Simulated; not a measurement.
`C=C(C)NC=N` → 4 C• + 8 H• + 2 N•  (atomization)

Isolated molecules relaxed with PBE0-D4/def2-TZVP; ΔE leaves out vibrations. CCSD(T)/CBS is the MP2 limit (def2-TZVPP, def2-QZVPP) plus CCSD(T) − MP2 in def2-TZVPP, frozen cores. This one scheme is used for every species, atoms too. Open shells (•) are unrestricted, without spin–orbit coupling. Spin–orbit coupling would lower the free atoms: a little for C. Each species was taken in one conformer, which may not be the lowest.

`C=C(C)NC=N`:

Z-matrix (Å, degrees):
```
C
C 1 1.491
H 1 1.090 2 109.0
H 1 1.091 2 111.2 3 -121.1
H 1 1.091 2 111.2 3 121.1
N 2 1.397 1 118.6 3 179.9
C 2 1.336 1 122.4 3 -0.1
C 6 1.366 2 131.2 1 0.0
H 6 1.006 2 114.3 1 -180.0
H 7 1.085 2 122.1 1 -180.0
H 7 1.080 2 120.4 1 0.0
N 8 1.270 6 125.8 2 0.0
H 8 1.097 6 110.3 2 -180.0
H 12 1.014 8 109.7 6 -180.0
```

```csv
species,HF/def2-QZVPP energy (Eh)
`C=C(C)NC=N`,-265.11340
C•,-37.69363
H•,-0.49998
N•,-54.40439
```

**Question.** Work out ΔE.

**Answer.** ΔE = 8 × (-0.49998) + 4 × (-37.69363) + 2 × (-54.40439) − (-265.11340) = 1.53026 Eh = +41.64 eV. CCSD(T)/CBS gives +58.89 eV.

Largest T1 diagnostic among the species: 0.013.

The D4 term adds +0.46 eV with B3LYP and +0.24 eV with PBE0; it sums over pairs of atoms, weighted by their polarisabilities, and B3LYP, whose exchange is more repulsive, gets the larger term. In def2-TZVPP, CCSD(T) changes the Hartree–Fock value by +15.72 eV (the triples alone add +1.04 eV) and MP2 changes it by +16.73 eV; breaking electron pairs costs correlation energy, which Hartree–Fock lacks. From PBE to PBE0 (25 % exact exchange), in def2-TZVPP and without D4, ΔE moves by −1.40 eV: exact exchange takes away binding that semilocal exchange gives to molecules.

B3LYP here is the variant with VWN-RPA as its local correlation; programs differ in this.

For atomizations the MP2-based limit and the directly extrapolated one differ by several kJ/mol either way, and by 10 to 25 for some Ge, Se and Sn compounds, so smaller differences from it don't rank the levels.

Wall times of runs on species here (14 atoms): PBE0-D4/def2-TZVPP single point, 3.9 s; PBE0-D4/def2-TZVP relaxation, 28 s; MP2/def2-QZVPP single point, 40 s; CCSD(T)/def2-TZVPP single point, 18 min. They ran on 4 threads of Arm Neoverse V1. The hosts were shared, and the program was a development build.
